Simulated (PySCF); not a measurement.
Compound: C5H2O.
Bonds: C1–C2 (triple), C2–C3, C3–C4 (double), C4–C5, C5–O6 (double), C3–C5. Hydrogens: H7 on C1; H8 on C4.

Computed by this run: PBE0-D3(BJ)/def2-SVP geometry optimisation, gas phase (PySCF 2.14.0); density fitting, grid level 1; the optimiser is geomeTRIC in internal coordinates, started from a GFN2-xTB structure with every atom displaced at random (about 0.01 Å).

At the end of the run (lengths in Å): C3–C4 1.355, C1–H7 1.075, C1≡C2 1.215, C4–H8 1.092, C3–C5 1.455, C2–C3 1.396, C5=O6 1.196, C1–C2–C3 177.3°, C4–C5–O6 153.3°, C2–C3–C5 152.8°, C2–C3–C4 146.6°.

Question: These geometries were met on the way; a selection of coordinates is given. Order them by energy above the end point, lowest first.
A. C3–C4 1.316, C1–H7 1.039, C1≡C2 1.233, C4–H8 1.076, C3–C5 1.441, C2–C3 1.388, C5=O6 1.190, C1–C2–C3 175.3°, C4–C5–O6 155.5°, C2–C3–C5 151.1°, C2–C3–C4 147.3°
B. C3–C4 1.352, C1–H7 1.073, C1≡C2 1.216, C4–H8 1.093, C3–C5 1.457, C2–C3 1.397, C5=O6 1.195, C1–C2–C3 178.9°, C4–C5–O6 153.4°, C2–C3–C5 153.5°, C2–C3–C4 145.9°
C. C3–C4 1.360, C1–H7 1.080, C1≡C2 1.211, C4–H8 1.091, C3–C5 1.449, C2–C3 1.397, C5=O6 1.196, C1–C2–C3 173.7°, C4–C5–O6 153.0°, C2–C3–C5 154.7°, C2–C3–C4 144.8°

Answer: B (0.003 eV), C (0.032 eV), A (0.114 eV).

| step | E above end (eV) | rms distance from the end, all atoms (Å) | largest force (eV/Å) | rms shift of all bonds from the end (Å) |
| --- | --- | --- | --- | --- |
| 3 | 0.003 | 0.018 | 0.293 | 0.002 |
| 1 | 0.032 | 0.071 | 0.761 | 0.003 |
| 0 | 0.114 | 0.038 | 3.504 | 0.022 |

Rows stand in the order of the answer.

Run time: the PBE0-D3(BJ)/def2-SVP geometry optimisation behind this (8 atoms in its input) took 23 s (wall time) on one thread of Intel Xeon Platinum 8488C, with a peak memory of 0.38 GiB. The host was shared, so the time is rough.
